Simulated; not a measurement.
Input file:

```yaml
crystal:
  periodic: [false, false, false]
  atoms:
    - {symbol: Si, position_ang: [0.000000, 0.000000, 0.023261]}
    - {symbol: N, position_ang: [0.000000, 0.000000, -1.533674]}
    - {symbol: H, position_ang: [0.000000, 0.000000, 1.510413]}
basis:
  gaussian: {orbitals: 6-31G}
total_charge: 1
magnetization: {spin_polarized: false, initial_magnetization: 1}
correlation: {method: fic_mrcisd_q_relaxed, electrons: all, active_space: {window: {electrons: 3, orbitals: 7}, states: [{multiplicity: 2, weights: [0.5, 0.5]}]}}
```

```sh
$ dft run in.yaml --threads 1 --pin off --events-out ev --progress --plain --max-ram 2393MiB
```

Log:

```
503 factors; integrals over basis functions are off by at most 6.2e-8 eV
mean field evaluation 1: about -9337.4100 eV, gradient 4.7e1 eV
mean field evaluation 2: about -9337.4701 eV, gradient 4.7e1 eV
mean field evaluation 4: about -9344.1777 eV, gradient 3.6e0 eV
mean field evaluation 8: about -9344.3808 eV, gradient 3.9e-1 eV
mean field evaluation 16: about -9343.9664 eV, gradient 7.8e0 eV
mean field evaluation 32: about -9343.5216 eV, gradient 2.6e-6 eV
mean field evaluation 64: about -9343.5226 eV, gradient 8.5e-2 eV
mean field evaluation 96: about -9344.2177 eV, gradient 2.4e0 eV
mean field -9344.40357849 eV, -343.4004976454 hartree, gradient 7.7e-6 eV, S^2 0.750000; 9 other end points of the search recorded, 0 dependent functions left out
reference -9344.40357849 eV, -343.4004976454 hartree; 11, 10 occupied and 13, 14 virtual orbitals, 503 factors
state -9345.95287945 eV, -343.4574334053 hartree
state -9345.95287945 eV, -343.4574334053 hartree
contracted CI cycle   1: correlation 0.00000000 eV, 0.0000000000 hartree, residual 1.45e1 eV
contracted CI cycle   2: correlation -2.80383774 eV, -0.1030391366 hartree, residual 3.56e0 eV
...
contracted CI cycle   3: correlation -3.03953774 eV, -0.1117009515 hartree, residual 2.01e0 eV
contracted CI cycle   4: correlation -3.11546689 eV, -0.1144912966 hartree, residual 9.47e-1 eV
contracted CI cycle   5: correlation -3.13530878 eV, -0.1152204724 hartree, residual 4.75e-1 eV
contracted CI cycle   6: correlation -3.14049087 eV, -0.1154109108 hartree, residual 3.25e-1 eV
contracted CI cycle   7: correlation -3.14251148 eV, -0.1154851668 hartree, residual 1.75e-1 eV
contracted CI cycle   8: correlation -3.14315623 eV, -0.1155088609 hartree, residual 7.05e-2 eV
contracted CI cycle   9: correlation -3.14325034 eV, -0.1155123195 hartree, residual 2.44e-2 eV
contracted CI cycle  10: correlation -3.14326260 eV, -0.1155127699 hartree, residual 1.01e-2 eV
contracted CI cycle  11: correlation -3.14326462 eV, -0.1155128440 hartree, residual 4.13e-3 eV
contracted CI cycle  12: correlation -3.14326493 eV, -0.1155128556 hartree, residual 2.10e-3 eV
state -9345.95287945 eV, -343.4574334053 hartree; corrected -9349.33902622 eV, -343.5818720039 hartree
state -9345.95287945 eV, -343.4574334053 hartree; corrected -9349.33902622 eV, -343.5818720039 hartree
Total energy: -9349.33902622 eV, -343.5818720039 hartree
```

Natural occupations, averaged over the states: 1.4173 1.4173 0.0801 0.0801 0.0019 0.0019 0.0015.

Ran on 1 thread of Arm Neoverse V2, shared host: 2.8 s wall, 0.14 GiB peak host memory.
